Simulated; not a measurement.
Input for the program: R-CCSD(T)/aug-cc-pVDZ on H6N2 (a complex).

Input:
```yaml
crystal:
  periodic: [false, false, false]
  atoms:
    - {symbol: N, position_ang: [-0.20289106, -0.03619853, 0.25073189]}
    - {symbol: H, position_ang: [0.01978596, 0.13166488, 1.23082627]}
    - {symbol: H, position_ang: [0.61315511, -0.45501647, -0.18129993]}
    - {symbol: H, position_ang: [-0.33970917, 0.86601874, -0.19108999]}
    - {symbol: N, position_ang: [-0.08041426, 0.07487242, 3.46588478]}
    - {symbol: H, position_ang: [-0.90296206, -0.51534139, 3.40895810]}
    - {symbol: H, position_ang: [0.61923088, -0.42665791, 4.00085435]}
    - {symbol: H, position_ang: [-0.33352035, 0.90198183, 3.99415276]}
basis:
  gaussian:
    orbitals: aug-cc-pVDZ
magnetization: {spin_polarized: false}
correlation: {method: ccsd_t, electrons: outside_noble_gas}
scf: {lower_state_search: off}
```

The head of its log:

```
WARN dft: RAYON_NUM_THREADS=2 ignored (pool sized by the plan → 2); use --threads N
Functional definition: HF
these checks for a lower state are left out or cut short: stability, starts, cluster_reference, orbital_swaps, neighbouring_geometries, increment
integrals: 0.13 GiB planned
958 factors; integrals over basis functions are off by at most 9.0e-4 eV
mean field: 0.18 GiB planned
mean field evaluation 1: about -3055.1132 eV, gradient 4.3e1 eV
mean field evaluation 2: about -3055.1129 eV, gradient 4.3e1 eV
mean field evaluation 4: about -3058.9005 eV, gradient 2.4e0 eV
mean field evaluation 8: about -3058.9240 eV, gradient 8.8e-5 eV
mean field -3058.92400991 eV, -112.4133839509 hartree, gradient 6.0e-7 eV, S^2 0.000000; 0 other end points of the search recorded, 0 dependent functions left out
2 core orbitals not correlated
reference -3058.92400991 eV, -112.4133839509 hartree; 8, 8 occupied and 90, 90 virtual orbitals, 958 factors
```

Task: Give the final energy of this run.

Result: -112.8562 hartree (reference determinant -112.4134, T1 diagnostic 0.010).
